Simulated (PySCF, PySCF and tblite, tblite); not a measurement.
# C₄H₁₀N₂: a scan of pyramidal angle, part 4 of 4

PySCF and tblite. Atoms count from 0. Earlier steps stand in the parts before.

## (17) Couplings, coordinate held at 27.8: B3LYP/pcJ-1+6-31G*

The job: settings as JSON, then the geometry in Å.

```
{"job": {"kind": "j", "xc": "B3LYP", "basis": {"default": "6-31G*", "H": "pcJ-1", "N": "pcJ-1"}, "nuclei": ["H", "N"], "every": 2, "pop": false}, "charge": 0, "multiplicity": 1}
C     -1.919428     0.406708     0.436926
C     -0.656968     0.228512    -0.386308
C      0.115749    -1.081299    -0.071739
C      1.591270    -0.655094    -0.142649
N      1.502405     0.712568    -0.632103
N      0.306330     1.302656    -0.164319
H     -2.614507    -0.404152     0.234648
H     -2.397262     1.349894     0.186102
H     -1.687460     0.408346     1.501094
H     -0.898508     0.254761    -1.454066
H     -0.119199    -1.859121    -0.793904
H     -0.139471    -1.444841     0.923978
H      2.173207    -1.246780    -0.850219
H      2.066454    -0.732818     0.850718
H      2.316870     1.301788    -0.535629
H      0.352756     1.482926     0.851743
```

Standard output:

```text
coarse grid: 12672 points
cycle   1  E = -267.8858767935  dE =  6.469e-01  |g| = 4.506e-01  |ddm| = 3.199e+00
cycle   2  E = -267.8769330225  dE =  8.944e-03  |g| = 4.927e-01  |ddm| = 1.011e+00
cycle   3  E = -267.9378677779  dE = -6.093e-02  |g| = 6.649e-02  |ddm| = 5.407e-01
cycle   4  E = -267.9386051018  dE = -7.373e-04  |g| = 2.376e-02  |ddm| = 6.944e-02
cycle   5  E = -267.9387168927  dE = -1.118e-04  |g| = 7.860e-03  |ddm| = 2.634e-02
cycle   6  E = -267.9387299994  dE = -1.311e-05  |g| = 1.441e-03  |ddm| = 7.776e-03
cycle   7  E = -267.9387304539  dE = -4.546e-07  |g| = 4.342e-04  |ddm| = 1.693e-03
final grid: 120536 points
cycle   8  E = -267.9202334927  dE = -5.461e-05  |g| = 6.967e-03  |ddm| = 2.673e-02
cycle   9  E = -267.9202275788  dE =  5.914e-06  |g| = 8.530e-03  |ddm| = 1.424e-02
cycle  10  E = -267.9202458840  dE = -1.831e-05  |g| = 5.447e-04  |ddm| = 8.110e-03
cycle  11  E = -267.9202459251  dE = -4.113e-08  |g| = 2.954e-04  |ddm| = 6.642e-04
cycle  12  E = -267.9202459436  dE = -1.848e-08  |g| = 5.784e-05  |ddm| = 2.626e-04
cycle  13  E = -267.9202459442  dE = -6.193e-10  |g| = 1.693e-05  |ddm| = 6.136e-05
converged SCF energy = -267.9202459442

Indirect spin-spin couplings (Hz)
  i      j    bonds     total        FC       PSO       DSO        SD
  4 N    5 N    1    -10.662   -11.719     0.389     0.043     0.625
  4 N    6 H    4     -0.332    -0.368    -0.117     0.146     0.007
  4 N    7 H    4      0.356     0.332    -0.086     0.127    -0.017
  4 N    8 H    4      0.356     0.343    -0.093     0.104     0.002
  4 N    9 H    3      0.264     0.200     0.053    -0.020     0.030
  4 N   10 H    3     -1.378    -1.468    -0.039     0.109     0.020
  4 N   11 H    3     -1.523    -1.550    -0.141     0.153     0.015
  4 N   12 H    2     -6.764    -6.847     0.031     0.025     0.026
  4 N   13 H    2      0.092     0.082    -0.056     0.075    -0.008
  4 N   14 H    1    -83.314   -80.696    -1.980    -0.404    -0.234
  4 N   15 H    2      0.951     1.006    -0.288     0.133     0.101
  5 N    6 H    3     -6.801    -6.871    -0.082     0.172    -0.020
  5 N    7 H    3     -1.050    -1.051     0.025    -0.043     0.020
  5 N    8 H    3     -1.346    -1.340    -0.017    -0.021     0.031
  5 N    9 H    2     -4.681    -4.801     0.110    -0.014     0.024
  5 N   10 H    3     -0.689    -0.814    -0.076     0.183     0.019
  5 N   11 H    3      0.282     0.156     0.006     0.096     0.024
  5 N   12 H    3     -3.394    -3.497    -0.119     0.223    -0.001
  5 N   13 H    3     -0.024    -0.080    -0.058     0.088     0.025
  5 N   14 H    2     -4.434    -4.102    -0.441     0.162    -0.053
  5 N   15 H    1    -54.516   -51.849    -2.212    -0.438    -0.017
  6 H    7 H    2    -14.402   -13.841     2.112    -2.673         -
  6 H    8 H    2    -14.150   -13.638     2.024    -2.536         -
  6 H    9 H    3      3.251     3.379     0.191    -0.319         -
  6 H   10 H    4     -0.203    -0.234    -0.208     0.239         -
  6 H   13 H    5     -0.302    -0.005     0.729    -1.026         -
  6 H   14 H    5      0.455     0.737     1.449    -1.731         -
  6 H   15 H    4     -1.001    -0.492     1.101    -1.610         -
  7 H    8 H    2    -13.013   -12.487     1.997    -2.524         -
  7 H    9 H    3      3.560     3.679     0.119    -0.238         -
  7 H   10 H    4     -0.968    -0.496     1.073    -1.545         -
  7 H   13 H    5     -0.298     0.021     0.882    -1.202         -
  7 H   14 H    5     -0.193    -0.042     1.222    -1.372         -
  7 H   15 H    4     -0.244    -0.207    -0.105     0.068         -
  8 H    9 H    3     12.408    13.356     1.812    -2.759         -
  8 H   10 H    4     -0.556    -0.136     0.851    -1.271         -
  8 H   12 H    5     -0.325     0.032     0.925    -1.282         -
  8 H   14 H    5     -0.282    -0.134     1.149    -1.296         -
  9 H   10 H    3      8.666     8.466    -0.452     0.652         -
  9 H   11 H    3      7.924     8.763     1.542    -2.381         -
  9 H   12 H    4     -0.523    -0.272     0.479    -0.729         -
  9 H   13 H    4     -0.873    -0.310     1.515    -2.079         -
  9 H   14 H    4     -0.417    -0.263     2.047    -2.201         -
  9 H   15 H    3     13.270    13.799     2.824    -3.353         -
 10 H   11 H    2    -12.582   -12.204     1.758    -2.135         -
 10 H   12 H    3     11.175    11.086    -0.304     0.392         -
 10 H   13 H    3      5.707     6.463     1.346    -2.102         -
 10 H   14 H    4     -0.797    -0.417     1.983    -2.362         -
 10 H   15 H    4     -0.968    -0.388     1.626    -2.207         -
 11 H   12 H    3      3.326     4.028     1.229    -1.931         -
 11 H   13 H    3     12.133    11.957    -0.503     0.678         -
 11 H   14 H    4      0.616     0.978     1.793    -2.155         -
 11 H   15 H    4     -0.292    -0.214    -0.332     0.254         -
 12 H   13 H    2     -8.173    -7.654     1.639    -2.158         -
 12 H   14 H    3     -0.502    -0.295     1.210    -1.417         -
 12 H   15 H    4     -0.539    -0.009     1.719    -2.249         -
 13 H   14 H    3      3.620     3.707     0.565    -0.653         -
 13 H   15 H    4      0.880     0.895    -0.642     0.626         -
 14 H   15 H    3      0.778     0.762     1.128    -1.112         -
```

Run time: 64 s. Hardware: 1 thread of Arm Neoverse N1, shared host; peak memory 0.9 GiB.

In short: HOMO -5.44 eV, LUMO 1.15 eV; dipole 1.83 D.

## (18) Couplings, coordinate held at -28.8: B3LYP/pcJ-1+6-31G*

The job: settings as JSON, then the geometry in Å.

```
{"job": {"kind": "j", "xc": "B3LYP", "basis": {"default": "6-31G*", "H": "pcJ-1", "N": "pcJ-1"}, "nuclei": ["H", "N"], "every": 2, "pop": false}, "charge": 0, "multiplicity": 1}
C     -1.861073     0.392309     0.496775
C     -0.636421     0.254037    -0.391348
C      0.134230    -1.079074    -0.186846
C      1.592244    -0.617881     0.048990
N      1.614641     0.771288    -0.364226
N      0.342958     1.327422    -0.134227
H     -2.600963    -0.362008     0.240343
H     -2.304826     1.376369     0.365269
H     -1.587464     0.269663     1.543816
H     -0.937128     0.348430    -1.442456
H      0.056895    -1.712896    -1.069137
H     -0.253925    -1.630151     0.668248
H      2.324793    -1.206231    -0.500173
H      1.835262    -0.659542     1.117316
H      1.989950     0.985323    -1.278031
H      0.303017     1.578429     0.855309
```

Standard output:

```text
coarse grid: 12672 points
cycle   1  E = -267.8918492919  dE =  6.298e-01  |g| = 4.381e-01  |ddm| = 3.177e+00
cycle   2  E = -267.8873373066  dE =  4.512e-03  |g| = 4.637e-01  |ddm| = 9.149e-01
cycle   3  E = -267.9415243795  dE = -5.419e-02  |g| = 6.025e-02  |ddm| = 4.683e-01
cycle   4  E = -267.9421562568  dE = -6.319e-04  |g| = 1.781e-02  |ddm| = 6.052e-02
cycle   5  E = -267.9422108909  dE = -5.463e-05  |g| = 8.353e-03  |ddm| = 2.193e-02
cycle   6  E = -267.9422262057  dE = -1.531e-05  |g| = 1.077e-03  |ddm| = 7.749e-03
cycle   7  E = -267.9422264289  dE = -2.231e-07  |g| = 4.331e-04  |ddm| = 1.312e-03
final grid: 120536 points
cycle   8  E = -267.9242079928  dE = -5.485e-05  |g| = 6.799e-03  |ddm| = 2.669e-02
cycle   9  E = -267.9242030368  dE =  4.956e-06  |g| = 8.143e-03  |ddm| = 1.344e-02
cycle  10  E = -267.9242197855  dE = -1.675e-05  |g| = 4.297e-04  |ddm| = 7.560e-03
cycle  11  E = -267.9242198126  dE = -2.712e-08  |g| = 2.154e-04  |ddm| = 5.430e-04
cycle  12  E = -267.9242198226  dE = -1.002e-08  |g| = 5.485e-05  |ddm| = 2.059e-04
cycle  13  E = -267.9242198232  dE = -6.480e-10  |g| = 1.102e-05  |ddm| = 5.812e-05
converged SCF energy = -267.9242198232

Indirect spin-spin couplings (Hz)
  i      j    bonds     total        FC       PSO       DSO        SD
  4 N    5 N    1     -7.592    -8.338     0.103     0.042     0.601
  4 N    6 H    4     -0.172    -0.214    -0.110     0.153    -0.001
  4 N    7 H    4      0.170     0.147    -0.089     0.131    -0.018
  4 N    9 H    3      0.085    -0.019     0.018     0.069     0.017
  4 N   10 H    3     -0.169    -0.289     0.013     0.105     0.003
  4 N   11 H    3     -1.230    -1.341    -0.079     0.167     0.024
  4 N   12 H    2     -0.533    -0.485    -0.085     0.055    -0.018
  4 N   13 H    2     -5.167    -5.306     0.065     0.019     0.054
  4 N   14 H    1    -89.400   -86.754    -1.996    -0.422    -0.228
  4 N   15 H    2     -5.278    -5.327    -0.136     0.077     0.107
  5 N    6 H    3     -6.137    -6.196    -0.092     0.169    -0.016
  5 N    7 H    3     -1.251    -1.209    -0.014    -0.054     0.025
  5 N    8 H    3     -1.365    -1.380     0.000    -0.013     0.028
  5 N    9 H    2     -6.879    -7.038     0.131    -0.016     0.043
  5 N   10 H    3     -0.487    -0.581    -0.085     0.154     0.025
  5 N   11 H    3     -0.198    -0.328    -0.012     0.129     0.014
  5 N   12 H    3     -1.498    -1.621    -0.098     0.225    -0.004
  5 N   13 H    3      0.321     0.229    -0.016     0.073     0.036
  5 N   14 H    2     -9.522    -9.513    -0.211     0.152     0.050
  5 N   15 H    1    -70.827   -68.276    -2.057    -0.433    -0.062
  6 H    7 H    2    -14.495   -13.941     2.097    -2.652         -
  6 H    8 H    2    -14.081   -13.569     2.018    -2.530         -
  6 H    9 H    3      3.643     3.738     0.135    -0.230         -
  6 H   10 H    4     -0.380    -0.286     0.067    -0.161         -
  6 H   11 H    4      0.226     0.030    -0.554     0.750         -
  6 H   13 H    5     -0.286    -0.003     0.647    -0.930         -
  6 H   15 H    4     -0.983    -0.463     1.115    -1.635         -
  7 H    8 H    2    -12.742   -12.214     1.988    -2.515         -
  7 H    9 H    3      3.158     3.299     0.180    -0.321         -
  7 H   10 H    4     -0.614    -0.125     1.122    -1.611         -
  7 H   11 H    4      0.320     0.799     1.063    -1.543         -
  7 H   12 H    5      0.201     0.590     1.090    -1.479         -
  7 H   13 H    5     -0.299    -0.007     0.756    -1.048         -
  7 H   14 H    5     -0.186    -0.011     1.114    -1.289         -
  8 H    9 H    3     12.177    13.124     1.812    -2.759         -
  8 H   10 H    4     -0.614    -0.143     0.956    -1.428         -
  8 H   12 H    5     -0.301     0.046     0.849    -1.196         -
  9 H   10 H    3     10.432    10.210    -0.554     0.777         -
  9 H   11 H    3      5.479     6.243     1.361    -2.126         -
  9 H   12 H    4     -0.745    -0.380     0.784    -1.149         -
  9 H   13 H    4     -0.866    -0.294     1.512    -2.084         -
  9 H   14 H    4     -0.448    -0.373    -0.030    -0.046         -
  9 H   15 H    3     11.565    12.061     2.679    -3.175         -
 10 H   11 H    2    -12.435   -12.064     1.771    -2.142         -
 10 H   12 H    3     10.202    10.126    -0.245     0.321         -
 10 H   13 H    3      8.387     9.213     1.506    -2.332         -
 10 H   14 H    4     -0.458    -0.227     0.449    -0.681         -
 10 H   15 H    4     -0.857    -0.320     1.777    -2.313         -
 11 H   12 H    3      1.508     2.110     1.031    -1.634         -
 11 H   13 H    3      9.997     9.839    -0.423     0.582         -
 11 H   14 H    4     -0.812    -0.305     1.876    -2.383         -
 11 H   15 H    4     -0.558    -0.333     0.255    -0.481         -
 12 H   13 H    2    -12.090   -11.524     1.637    -2.202         -
 12 H   14 H    3      5.739     5.708     0.133    -0.101         -
 12 H   15 H    4     -1.145    -0.620     1.735    -2.260         -
 13 H   14 H    3     10.164    10.634     2.791    -3.260         -
 14 H   15 H    3     13.811    13.841     3.919    -3.949         -
```

Run time: 64 s. Hardware: 1 thread of Arm Neoverse N1, shared host; peak memory 0.88 GiB.

This run: HOMO -5.93 eV, LUMO 1.20 eV; dipole 1.63 D.

## (19) The scan in numbers

The job: settings as JSON, then the geometry in Å.

```
{"job": {"smiles": "CC1CCNN1", "charge": 0, "mult": 1, "motion": "pyramidal angle", "what": "nitrogen in a ring", "atoms": [4], "drives": [{"terms": [["t", [14, 3, 5, 4], 0.3333333333333333], ["t", [3, 5, 14, 4], 0.3333333333333333], ["t", [5, 14, 3, 4], 0.3333333333333333]], "values": [-1.3, -1, -0.7, -0.35, 0, 0.35, 0.7, 1, 1.3], "scaled": true}], "study": "scan", "seed": 587, "jobs": [{"kind": "nmr", "xc": "PBE0", "basis": "pcSseg-1", "every": 1}, {"kind": "j", "xc": "B3LYP", "basis": {"default": "6-31G*", "H": "pcJ-1", "N": "pcJ-1"}, "nuclei": ["H", "N"], "every": 2}], "xc": "PBE0", "basis": "pcSseg-1", "kind": "scan"}, "charge": 0, "multiplicity": 1}
C     -1.855402     0.393937     0.489568
C     -0.619516     0.265135    -0.384044
C      0.146182    -1.070500    -0.192532
C      1.594479    -0.608893     0.069555
N      1.648411     0.793512    -0.348898
N      0.357419     1.328921    -0.101175
H     -2.587115    -0.363868     0.220024
H     -2.303175     1.375738     0.355982
H     -1.594901     0.269293     1.539672
H     -0.907415     0.377572    -1.437725
H      0.082750    -1.689928    -1.086098
H     -0.250642    -1.636824     0.648463
H      2.340802    -1.198350    -0.459651
H      1.819399    -0.639621     1.140674
H      1.798266     0.848645    -1.355935
H      0.322860     1.564174     0.890708
```

Standard output:

```text
coordinate    xTB      DFT (kcal/mol)
    44.50    7.008    6.478
    37.20    3.432    3.525
    27.80    3.896    4.081
    14.60    7.051    6.642
    -0.00    8.784    7.601
   -14.90    6.725    5.493
   -28.80    2.105    1.791
   -38.20    0.000    0.000
   -45.30    2.364    2.371
```

Shieldings (ppm) of atoms that vary much, hydrogens weighed ten times:

```
coordinate (°)  DFT energy (kcal/mol)     N4     N5    H13     C3    H14
          44.5                   6.48  148.6  128.1  29.35  130.2  28.68
          37.2                   3.52  154.7  137.2  29.13  133.9  29.08
          27.8                   4.08  166.9  143.4  28.79  137.2  29.27
          14.6                   6.64  184.5  147.3  28.39  139.3  29.42
           0.0                   7.60  193.8  147.8  28.22  139.5  29.34
         -14.9                   5.49  190.3  146.8  28.21  138.7  29.14
         -28.8                   1.79  167.9  143.0  28.79  135.0  28.84
         -38.2                   0.00  150.7  139.9  29.03  132.5  29.14
         -45.3                   2.37  138.7  136.6  29.22  130.4  29.50
```

Couplings (Hz) that vary most among those listed at every point:

```csv
coordinate (°),N4–H14,N5–H15,H13–H14,H14–H15,N5–H14,H10–H13
44.5,-55.9,-56.8,7.7,5.8,-0.6,9.4
27.8,-83.3,-54.5,3.6,0.8,-4.4,5.7
0.0,-116.2,-60.0,-2.2,-0.5,-12.3,2.4
-28.8,-89.4,-70.8,10.2,13.8,-9.5,8.4
-45.3,-58.3,-69.7,13.1,14.7,-0.9,9.0
```

## (20) Summary of results

This closing draws on all 4 parts.

```
                   quantity                        value
energy range along the scan  DFT 7.60, xTB 8.78 kcal/mol
             range of σ(N4)           138.7 to 193.8 ppm
```

In words: The coupling N4–H14 swings from -116.2 to -55.9 Hz along the coordinate. The DFT energy changes by 7.60 kcal/mol over the points computed, against kT of 0.59 kcal/mol at 298 K.
